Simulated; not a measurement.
# C2H4OS, SMILES C1OCS1: a rigid scan of one bond length

With the program's Python interface.

The cells in order, each with its output:

In [1]:
```python
from dataclasses import dataclass

import dft as az
from ase import Atoms
import matplotlib.pyplot as plt
import numpy as np
```

In [2]:
```python
@dataclass(frozen=True)
class Options:
    basis_set: str = "def2-SVP"
    functional: str = "b3lyp"
```

In [3]:
```python
opts = Options()
```

In [4]:
```python
atoms = Atoms(["C", "O", "C", "S", "H", "H", "H", "H"], positions=[
    [-0.4405, 0.8776, -0.2417],
    [0.7675, 0.4731, 0.276],
    [0.4494, -0.931, 0.2251],
    [-0.5884, -0.6324, -1.1148],
    [-0.3691, 1.796, -0.9074],
    [-1.2147, 1.1497, 0.5363],
    [1.396, -1.5191, -0.0033],
    [0.0919, -1.2711, 1.174],
])
c2h4os = az.Crystal.molecule_from_ase(atoms)
```

In [5]:
```python
symbols = [site.symbol for site in c2h4os.cartesian_sites]
start = np.array([site.position_ang for site in c2h4os.cartesian_sites])
axis = (start[4] - start[0]) / np.linalg.norm(start[4] - start[0])
moving = [4]
lengths, energies = [1.0, 1.046, 1.091, 1.137, 1.182, 1.227, 1.273, 1.341], []
for length in lengths:
    xyz = start.copy()
    xyz[moving] += (length - np.linalg.norm(start[4] - start[0])) * axis
    point = az.Crystal.molecule()
    for symbol, xyz in zip(symbols, xyz):
        point = point.atom(symbol, xyz.tolist())
    model = (
        point.calculation()
        .basis(gaussian=opts.basis_set)
        .functional(opts.functional)
    )
    rep = model.run(threads=1).report
    energies.append(rep["free_energy_ev"])
    print(f"r = {length:6.3f} A  E = {energies[-1]:.5f} eV  <S^2> = {abs(rep['mean_field']['state']['spin_squared']):.3f}")
```
```text
r =  1.000 A  E = -15013.06292 eV  <S^2> = 0.000
r =  1.046 A  E = -15013.21969 eV  <S^2> = 0.000
r =  1.091 A  E = -15013.28095 eV  <S^2> = 0.000
r =  1.137 A  E = -15013.27128 eV  <S^2> = 0.000
r =  1.182 A  E = -15013.20786 eV  <S^2> = 0.000
r =  1.227 A  E = -15013.10422 eV  <S^2> = 0.000
r =  1.273 A  E = -15012.96738 eV  <S^2> = 0.000
r =  1.341 A  E = -15012.72565 eV  <S^2> = 0.000
```

In [6]:
```python
# quartic fit about the minimum
fit = np.polynomial.Polynomial.fit(lengths, np.array(energies) - min(energies), 4).convert()
roots = [r.real for r in fit.deriv().roots() if abs(r.imag) < 1e-9 and fit.deriv(2)(r.real) > 0]
r_e = min(roots, key=lambda r: abs(r - lengths[int(np.argmin(energies))]))
print(f"minimum of the fit at {r_e:.4f} A, force constant {fit.deriv(2)(r_e):.2f} eV/A^2")
plt.figure(figsize=(4.5, 3))
plt.plot(lengths, np.array(energies) - min(energies), "o-")
plt.xlabel("bond length (A)")
plt.ylabel("E - E(min) (eV)")
plt.tight_layout()
plt.savefig("scan.png", dpi=100)
```
```text
minimum of the fit at 1.1067 A, force constant 31.66 eV/A^2
```

What to keep in mind:
- Total energies depend on the basis set; only differences at equal settings carry meaning.
- The rest of the molecule is held rigid at a force-field or estimated start geometry, and the basis set is modest; single-reference methods fail as a bond breaks.
- b3lyp holds the VWN-RPA fit, as in Gaussian; the form of ORCA and Turbomole is b3lyp5.
- The orbitals are restricted, so S² is zero by construction.
- Wall time of the script: 27 s on 1 thread of Intel(R) Xeon(R) Platinum 8259CL CPU @ 2.50GHz (Skylake/Cascade Lake), with other jobs on the host, peak memory 0.26 GiB.

(Lines on the test bed's own set-up are left out of the output.)
